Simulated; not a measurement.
## C (lonsdaleite, i.e. hexagonal diamond, not graphite; P6₃/mmc, No. 194, 4 atoms in the cell; start mp-47): c axis length by level of theory

No measured value is used here.

```csv
level (code),value (Å)
LDA,4.136
PBE,4.180
PBEsol,4.161
PBE-D3(BJ),4.163
PBE-D4,4.164
```

LDA, PBE, PBEsol, PBE-D3(BJ), PBE-D4: the relaxation could not lower the start's symmetry, so the cell can be a saddle point above a distorted one. The program's density-functional and Hartree–Fock values are scalar-relativistic unless marked +SOC, with PAW data made under PBE.

A start named mp-… is a Materials Project structure, which need not be a measured phase.

The program is a first-principles code.
